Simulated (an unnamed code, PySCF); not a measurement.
Complex: C2H4 (SMILES C=C) (first 6 atoms) with CH2O (SMILES C=O); geometry from B3LYP-D3(BJ)/def2-TZVP.
(charge 0, multiplicity 1):
```tsv
atom	x (Å)	y (Å)	z (Å)
C	-0.6414	-0.4697	0.3149
C	0.2091	0.5451	0.2464
H	-0.3536	-1.4234	0.7403
H	-1.6558	-0.3890	-0.0569
H	-0.0744	1.4980	-0.1843
H	1.2247	0.4600	0.6134
C	-0.1320	0.1889	3.4834
O	0.7603	-0.5253	3.8481
H	0.0251	1.2604	3.2561
H	-1.1677	-0.1790	3.3555
```

Interaction energies are E(AB) − E(A) − E(B) at the monomers' geometry in the complex; basis-set methods are counterpoise corrected. Rows marked so take none.

Rows in 3-21G, 6-31G* carry no dispersion term and start afresh at each structure (6-31G* with six Cartesian d functions).

Programs: unnamed code; PySCF for 3-21G rows, 6-31G* rows.

Q: One of these levels gives -1.81 kcal/mol for the interaction energy. Which?
A) HF/3-21G (no counterpoise)
B) M06-2X/6-31G* (no counterpoise)
C) r2SCAN/def2-TZVPPD
D) HF/aug-cc-pVDZ

A: C, r2SCAN/def2-TZVPPD. The others give -0.72 (HF/3-21G (no counterpoise)), 0.29 (HF/aug-cc-pVDZ), -2.63 (M06-2X/6-31G* (no counterpoise))
